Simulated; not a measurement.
A run for the program: R-r2SCAN/def2-TZVPP on Si2H6 (SMILES [SiH3][SiH3]), a point of a torsion scan.

Input:
```yaml
crystal:
  periodic: [false, false, false]
  atoms:
    - {symbol: Si, position_ang: [-1.14918152, 0.08900507, -0.00955783]}
    - {symbol: Si, position_ang: [1.15120606, -0.06096548, -0.02558093]}
    - {symbol: H, position_ang: [-1.77209200, -0.72877735, -1.05459633]}
    - {symbol: H, position_ang: [-1.62349647, 1.45931355, -0.22461773]}
    - {symbol: H, position_ang: [-1.73269643, -0.35271030, 1.26054564]}
    - {symbol: H, position_ang: [1.71118203, 0.03894220, -1.37667493]}
    - {symbol: H, position_ang: [1.63433188, -1.33055225, 0.52548545]}
    - {symbol: H, position_ang: [1.78855029, 0.99763399, 0.76304412]}
basis:
  gaussian:
    orbitals: def2-TZVPP
hamiltonian:
  xc: {name: r2SCAN}
scf: {lower_state_search: off}
```

Program output:

```
WARN dft: RAYON_NUM_THREADS=2 ignored (pool sized by the plan → 2); use --threads N
Functional definition: r2SCAN
these checks for a lower state are left out or cut short: stability, starts, cluster_reference, orbital_swaps, neighbouring_geometries, increment
integrals: 0.07 GiB planned
930 factors; their error is unknown
mean field: 0.56 GiB planned
mean field evaluation 1: about -15850.5574 eV, gradient 1.6e1 eV
mean field evaluation 2: about -15851.2936 eV, gradient 8.3e0 eV
mean field evaluation 4: about -15851.4777 eV, gradient 4.1e-1 eV
mean field evaluation 8: about -15851.4424 eV, gradient 3.4e-3 eV
mean field -15851.44244692 eV, -582.5297654306 hartree, gradient 1.3e-6 eV, S^2 0.000000; 0 other end points of the search recorded, 0 dependent functions left out
reference -15851.44246061 eV, -582.5297659338 hartree; 17, 17 occupied and 151, 151 virtual orbitals, 930 factors
Total energy: -15851.44246061 eV, -582.5297659338 hartree
Checks for a lower state left out: stability, starts, cluster_reference, orbital_swaps, neighbouring_geometries, increment
```

The calculation finished and met its thresholds.

Cost: around 1.7 core-seconds (rough).
